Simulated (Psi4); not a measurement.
**UMP2/CBS (density fitting, density fitting for correlation, extrapolation mp2/cc-pv[dt]z) run of C2H2S (ethynethiol)**

What is the vertical singlet–triplet gap of C2H2S (ethynethiol) at UMP2/CBS (density fitting, density fitting for correlation, extrapolation mp2/cc-pv[dt]z)? 

The calculation is run with Psi4 1.11.

7 further runs of the same task are left out: 2 that didn't finish, 5 set aside as unsound or not needed.

**1. The structure to begin with**

C2H2S: 5 atoms, total charge 0, spin state singlet. As SMILES, `C#CS`. Geometry: relaxed at PBE0-D4/def2-TZVP.

Bond lengths: C1–C2 1.204 Å, C2–S3 1.679 Å, C1–H4 1.064 Å, S3–H5 1.346 Å. Angles: C1–C2–S3 175.2°, C2–C1–H4 179.3°, C2–S3–H5 96.7°.

**2. A single-point energy at UMP2/CBS (density fitting, density fitting for correlation, extrapolation mp2/cc-pv[dt]z)**

Contents of calc.inp:

```
memory 1600 mb

molecule molecule1 {
  C     -1.196800    -0.342000     0.001900
  C      0.000700    -0.223700     0.026100
  S      1.678900    -0.197600     0.083400
  H     -2.256800    -0.433400    -0.021800
  H      1.823900     1.123100    -0.131000
  units angstrom
}

set globals {
  reference   uhf
  scf_type    df
  freeze_core true
}

energy_value, wavefunction = energy("mp2/cc-pv[dt]z", return_wfn=True)
```

The run is started by

```
psi4 -n 1 calc.inp calc.out
```

calc.out, shortened:

```text
[...]
  Running in c1 symmetry.
[...]
  Nuclear repulsion =   78.999381575899974
[...]
  Multiplicity = 1
[...]
  Nalpha       = 15
  Nbeta        = 15
[...]
    Number of basis functions: 122
[...]
   @DF-UHF iter   1:  -474.31037568605336   -5.94353e-01   3.02269e-03 ADIIS/DIIS
[...]
   @DF-UHF iter  13:  -474.35607582165198   -1.59162e-12   3.76390e-09 DIIS
[...]
   @S^2 Observed:                5.684341886E-14
[...]
    Orbital Energies [Eh]
    ---------------------
    Alpha Occupied:
       1A    -91.995456     2A    -11.267140     3A    -11.246990
       4A     -8.997894     5A     -6.680183     6A     -6.678511
       7A     -6.676107     8A     -1.085104     9A     -0.979632
      10A     -0.730728    11A     -0.643868    12A     -0.540613
      13A     -0.479474    14A     -0.400217    15A     -0.347233
    Alpha Virtual:
      16A      0.137414    17A      0.189252    18A      0.204691
      19A      0.208662    20A      0.237516    21A      0.490039
      22A      0.524989    23A      0.551529    24A      0.628432
      25A      0.655459    26A      0.660891    27A      0.684135
[...]
  @DF-UHF Final Energy:  -474.35607582165198
   => Energetics <=
    Nuclear Repulsion Energy =             78.9993815758999745
    One-Electron Energy =                -809.2126178214527954
    Two-Electron Energy =                 255.8571604239008082
    Total Energy =                       -474.3560758216519844
  UHF NO Occupations:
  HONO-2 :   13  A 2.0000000
  HONO-1 :   14  A 2.0000000
[...]
 Multipole Moments:
 ------------------------------------------------------------------------------------
     Multipole            Electronic (a.u.)      Nuclear  (a.u.)        Total (a.u.)
 ------------------------------------------------------------------------------------
 L = 1.  Multiply by 2.5417464519 to convert [e a0] to [Debye]
 Dipole X            :          1.5355778           -1.6366175           -0.1010398
 Dipole Y            :         -0.6746625            1.0482953            0.3736328
 Dipole Z            :          0.1685811           -0.2344416           -0.0658605
 Magnitude           :                                                    0.3926170
[...]
```

Wall time 5.4 s (1 thread of Intel Xeon Platinum 8488C (Sapphire Rapids), shared host); peak memory 0.33 GiB.

**3. The triplet at the same level**

Contents of run.py:

```python
import psi4

psi4.set_memory('1600 MB')
psi4.set_num_threads(1)
psi4.set_output_file('run.log', False)

mol = psi4.geometry("""
0 3
C     -1.196800    -0.342000     0.001900
C      0.000700    -0.223700     0.026100
S      1.678900    -0.197600     0.083400
H     -2.256800    -0.433400    -0.021800
H      1.823900     1.123100    -0.131000
""")

psi4.set_options(dict(reference='uhf', scf_type='df', freeze_core=True))

energy_value, wavefunction = psi4.energy('mp2/cc-pv[dt]z', return_wfn=True)
print(f'mp2/cc-pv[dt]z energy: {energy_value:.10f} Eh')
```

The run is started by

```
python run.py
```

run.log, shortened:

```text
[...]
  Running in c1 symmetry.
[...]
  Nuclear repulsion =   78.999381575899974
[...]
  Multiplicity = 3
[...]
  Nalpha       = 16
  Nbeta        = 14
[...]
    Number of basis functions: 56
[...]
   @DF-UHF iter   1:  -474.02651755974085   -3.03656e-01   7.54606e-03 DIIS/ADIIS
[...]
   @DF-UHF iter  28:  -474.17845571623485   -1.76215e-12   7.25767e-09 DIIS
[...]
   @S^2 Observed:                2.035309084E+00
[...]
    Orbital Energies [Eh]
    ---------------------
    Alpha Occupied:
       1A    -92.016573     2A    -11.277371     3A    -11.259582
       4A     -9.013562     5A     -6.696480     6A     -6.694682
       7A     -6.692193     8A     -1.125924     9A     -1.014246
      10A     -0.754978    11A     -0.657383    12A     -0.575611
      13A     -0.523436    14A     -0.481156    15A     -0.393438
      16A     -0.177833
    Alpha Virtual:
      17A      0.162944    18A      0.166628    19A      0.187749
      20A      0.228469    21A      0.466968    22A      0.514971
      23A      0.537784    24A      0.617093    25A      0.621684
[...]
  @DF-UHF Final Energy:  -474.17845571623485
   => Energetics <=
    Nuclear Repulsion Energy =             78.9993815758999745
    One-Electron Energy =                -808.7390397680111391
    Two-Electron Energy =                 255.5612024758763141
    Total Energy =                       -474.1784557162348506
  UHF NO Occupations:
  HONO-2 :   14  A 1.9939708
  HONO-1 :   15  A 1.0000000
[...]
 Multipole Moments:
 ------------------------------------------------------------------------------------
     Multipole            Electronic (a.u.)      Nuclear  (a.u.)        Total (a.u.)
 ------------------------------------------------------------------------------------
 L = 1.  Multiply by 2.5417464519 to convert [e a0] to [Debye]
 Dipole X            :          1.5612343           -1.6366175           -0.0753833
 Dipole Y            :         -0.8113174            1.0482953            0.2369778
 Dipole Z            :          0.1922534           -0.2344416           -0.0421882
 Magnitude           :                                                    0.2522320
[...]
```

Standard output:

```text
mp2/cc-pv[dt]z energy: -474.7067419632 Eh
```

It took 6 s on 1 thread of Intel Xeon Platinum 8488C (Sapphire Rapids), shared host; peak memory 0.33 GiB.

**4. What came out**

At UMP2/CBS (density fitting, density fitting for correlation, extrapolation mp2/cc-pv[dt]z):

```
                                        quantity          value
                           singlet: total energy  -474.91517 Eh
                     singlet: correlation energy     -518.5 mEh
                           triplet: total energy  -474.70674 Eh
                     triplet: correlation energy     -482.5 mEh
      triplet: ⟨S²⟩ of the reference determinant          2.035
vertical energy of the triplet above the singlet       5.672 eV
```

At this shape the triplet lies 5.67 eV (131 kcal/mol) above the singlet.
